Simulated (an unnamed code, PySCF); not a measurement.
Process, species as SMILES: FC(F)=C(F)F [1,1,2,2-tetrafluoroethene] + 6 [H][H] (H2) → 2 C (CH4) + 4 F (HF)
Structures are relaxed separately at B3LYP-D3(BJ)/def2-TZVP in the unnamed code.

Wanted: energy of full hydrogenation (enthalpy at 298 K, with B3LYP-D3(BJ) rigid-rotor harmonic-oscillator terms from PySCF), in kcal/mol. Cores are frozen in the correlated levels unless marked. No spin-orbit coupling. Non-relativistic. CBS marks a two-point X^-3 extrapolation of the correlation energy; Hartree-Fock from the larger set. [CCSD(T)-MP2]/basis is that difference in the basis named.

From measured enthalpies of formation at 298 K: -138.9 kcal/mol (FC(F)=C(F)F -157.4, G2/97 table; [H][H] (H2) 0.0, ATcT 1.112; C (CH4) -17.8, ATcT 1.112; F (HF) -65.2, ATcT 1.112). It holds spin-orbit effects, which the calculations lack, and core correlation, which the frozen-core levels lack. This is an older compilation, not checked against later work.

```csv
level,program,energy of full hydrogenation (kcal/mol),error against measurement
BLYP-D3(BJ)/def2-TZVPD,unnamed code + dftd3,-116.2,22.7
PBE0/STO-3G,unnamed code,-5.3,133.6
CAM-B3LYP/def2-TZVPD,unnamed code,-127.7,11.2
B2GP-PLYP-D4/def2-TZVPD,unnamed code + dftd4,-131.1,7.8
SCS-MP2/cc-pVTZ,unnamed code,-131.8,7.1
"RI-MP2/CBS(cc-pVTZ,cc-pVQZ)+[CCSD(T)-MP2]/cc-pVDZ",unnamed code,-137.7,1.2
"RI-MP2/CBS(cc-pVTZ,cc-pVQZ)+[CCSD(T)-MP2]/cc-pVTZ",unnamed code,-137.1,1.8
```
